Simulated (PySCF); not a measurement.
# How the method moves the bond dissociation enthalpies of 1-propanethiol

Structure: `CCCS` (C3H8S). Non-hydrogen atoms are numbered in `[CH3:1][CH2:2][CH2:3][SH:4]`.

All levels share the PBE0-D3(BJ)/def2-SVP structures and the GFN2-xTB thermal terms; only the single-point energies (PySCF) change. Values are bond dissociation enthalpies (298 K, kJ/mol).

| level | C3–S4 | C2–C3 | S4–H | C1–C2 | C3–H | time |
| --- | --- | --- | --- | --- | --- | --- |
| HSE06/def2-TZVP | 302 | 323 | 351 | 352 | 371 | 2 min |
| OPBE/def2-TZVP | 305 | 312 | 357 | 348 | 370 | 93 s |
| B97-2/def2-TZVP | 307 | 325 | 354 | 360 | 375 | 57 s |
| PBE0-D3(BJ)/def2-TZVP | 312 | 334 | 354 | 361 | 375 | – |
| PBE0-D3(BJ)/def2-SVPD | 312 | 349 | 354 | 372 | 379 | 44 s |
| PBE0-D3(BJ)/def2-SV(P) | 314 | 352 | 337 | 377 | 373 | 17 s |
| PBE-D3(BJ)/def2-TZVP | 320 | 332 | 355 | 363 | 370 | 90 s |
| ωB97X-D3(BJ)/def2-TZVP | 322 | 346 | 362 | 374 | 388 | 78 s |

Times are wall times for all single points of a level on 1 thread of Arm Neoverse V1, a shared host; the dash marks the run that also made the structures. HSE06, OPBE, PBE ran on a slower path of this set-up, which computes the density-fitting integrals anew in every SCF cycle while the other levels store them. So the times needn't show the usual order of cost, and those levels read slower than they are.

The widest spread is that of C2–C3: 40 kJ/mol, from 312 to 352.

Note: the order of S4–H and C1–C2 is undecided: the gaps lie inside the method's error (some 10 kJ/mol, one structure a species).
